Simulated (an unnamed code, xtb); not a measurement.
## C2H2S2: which of two isomers lies lower

Structure X is `S=C1CS1`, a singlet and structure Y is `S=C=CS`, a singlet. Both are isolated molecules in the gas phase, relaxed with B3LYP-D3(BJ)/def2-SVP, each in the lowest conformer that the search found.

Energies in hartree; the thermal terms are from B3LYP-D3(BJ)/def2-SVP harmonic frequencies (ideal gas, rigid rotor, one conformer each, 400 K, 1 atm) and include the zero-point energy:

```
                               X           Y
E, CCSD(T)/def2-TZVP  −872.675581  −872.668152
   zero-point energy     0.033703     0.030088
        H(400 K) − E     0.041479     0.039052
        G(400 K) − E    −0.005585    −0.011007
```

Problem. Work out ΔE, ΔE₀, ΔH and ΔG for X → Y in kcal/mol (1 Eh = 627.51 kcal/mol) and the equilibrium ratio [Y]/[X].

Solution. 1. ΔE = −872.668152 − (−872.675581) = +0.007429 Eh = +4.66 kcal/mol.
2. ΔE₀ = ΔE + ΔZPE = +0.007429 + (−0.003615) Eh = +2.39 kcal/mol.
3. ΔH = ΔE + (−0.002427) Eh = +3.14 kcal/mol.
4. ΔG = ΔE + (−0.005422) Eh = +1.26 kcal/mol, so ΔS = (ΔH − ΔG)/T = +19.7 J/(mol K).
5. kT = 1.2667 mEh, so K = [Y]/[X] = exp(−ΔG/kT) = exp(−1.58) ≈ 0.21.

Structure X is favoured at this temperature. An error of 1 kcal/mol in ΔG would change K by a factor of 3.5. HF/def2-TZVP gave ΔE the other sign. Mirror images and further conformers aren't counted.

As drawn, Y has 1 C=C, 1 S–H in place of 1 C–C, 1 C–S, 1 C–H. Structure X has a 3-membered ring, Y no ring.

Other levels gave ΔE = +11.7 (GFN2-xTB); +11.6 (HF/STO-3G, GFN2-xTB geometries); +9.4 (r2SCAN-D4/def2-SVP, GFN2-xTB geometries); +3.5 (B3LYP-D3(BJ)/def2-SVP); −1.1 (HF/def2-TZVP); +6.9 (MP2/def2-TZVP) kcal/mol. The correlated steps freeze 12 core orbitals. Programs: unnamed code, xtb 6.7.1.

Wall time of the runs with 6 atoms in the input: unnamed code (10 runs), 0.1 to 24 s each. They ran on one thread of AMD EPYC 9R45 (Zen 5). The hosts were shared with other jobs. The unnamed code was a development build.
